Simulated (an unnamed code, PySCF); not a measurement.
Gas-phase reaction (SMILES): CC(F)(F)F [1,1,1-trifluoroethane] + 4 [H][H] (H2) → 2 C (CH4) + 3 F (HF); energy of full hydrogenation.

Structures are relaxed separately at B3LYP-D3(BJ)/def2-TZVP in the unnamed code. Valence correlation only, unless marked. No spin-orbit coupling. Non-relativistic. CBS marks a two-point X^-3 extrapolation of the correlation energy; Hartree-Fock from the larger set. Thermal terms are rigid-rotor harmonic-oscillator values from B3LYP-D3(BJ) frequencies (PySCF) at 298.15 K and 1 atm. 1 Eh = 627.5095 kcal/mol.

```csv
species,"E, CCSD(T)/CBS(cc-pVTZ,cc-pVQZ) (unnamed code) (Eh)","E, PBE-D3(BJ)/def2-TZVPD (unnamed code + dftd3) (Eh)",H - E (Eh),G - E (Eh)
CC(F)(F)F,-377.28838,-377.35488,0.05787,0.02533
[H][H] (H2),-1.17450,-1.16598,0.01336,-0.00144
C (CH4),-40.45816,-40.46420,0.04840,0.02728
F (HF),-100.39146,-100.39533,0.01259,-0.00713
```

### Question
Work out ΔE and ΔH, ΔG, ΔS and the equilibrium constant at 298.15 K at the first level, then ΔH at the second.

### Answer

1. ΔE = [2×(-40.45816) + 3×(-100.39146)] - [(-377.28838) + 4×(-1.17450)] = -0.10432 Eh = -65.5 kcal/mol at CCSD(T)/CBS(cc-pVTZ,cc-pVQZ).
2. The terms H - E add up to 0.02326 Eh, so ΔH = (-0.10432 + (0.02326))×627.5095 = -50.9 kcal/mol.
3. The terms G - E add up to 0.01360 Eh, so ΔG = -56.9 kcal/mol, and ΔS = (0.02326 - (0.01360))×627509.5/298.15 = 20.3 cal/(mol K).
4. log10 K = -ΔG/(RT ln 10) = 41.7, with RT ln 10 = 1.3642 kcal/mol.
5. At PBE-D3(BJ)/def2-TZVPD the same steps give ΔE = -60.0 and ΔH = -45.4 kcal/mol, a shift of +5.5 from the first level.
6. Tabulated enthalpies of formation (CC(F)(F)F -178.0 kcal/mol, CRC Handbook; [H][H] (H2) 0.0 kcal/mol, zero by definition; C (CH4) -17.8 kcal/mol, ATcT 1.112; F (HF) -65.2 kcal/mol, ATcT 1.112) give ΔH = -53.2, so the errors are +2.3 and +7.8 kcal/mol; the tables hold anharmonic motion, scalar relativity, which both levels lack, and core correlation, which the frozen-core level lacks. G2/97 and CRC values are older and not checked against later work.
